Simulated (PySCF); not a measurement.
## Worked example for 1-butyne: ionisation energy to the radical cation

Structure: `C#CCC` (C4H6).

Energies: ωB97X-D3(BJ)/ma-def2-TZVP (PySCF, density fitting, integration grid level 2) on PBE0-D3(BJ)/def2-SVP structures. The prefix ma- adds one diffuse s and one diffuse p function on all atoms but H. ωB97X-D3(BJ) is ωB97X-V with D3(BJ) in place of VV10. Zero-point energies come from unscaled PBE0-D3(BJ)/def2-SVP harmonic frequencies.

| state | structure | E / Eh |
| --- | --- | --- |
| parent | parent | -156.104618 |
| radical cation | parent | -155.731242 |
| radical cation | radical cation | -155.734929 |
| parent | radical cation | -156.093346 |

Zero-point energy of the radical cation less that of the parent: -0.119 eV. 1 Eh = 27.2114 eV.

**Question.** Work out the vertical and adiabatic ionisation energy.

**Answer.** Vertical: (-155.731242) − (-156.104618) = 0.373376 Eh = 10.16 eV. Adiabatic: 0.369689 Eh = 10.060 eV, and 9.94 eV with zero-point energy.

**Question.** And the inner reorganisation energy of self-exchange?

**Answer.** The radical cation relaxes by 100.4 meV and the parent by 306.7 meV, so λ = 407 meV.

Cost: 5 timed runs behind this (inputs of 10 atoms) needed 11 s to 9.8 min of wall time each (median 27 s), on one thread of Arm Neoverse N1. The hosts were shared with other jobs, which can slow a run.
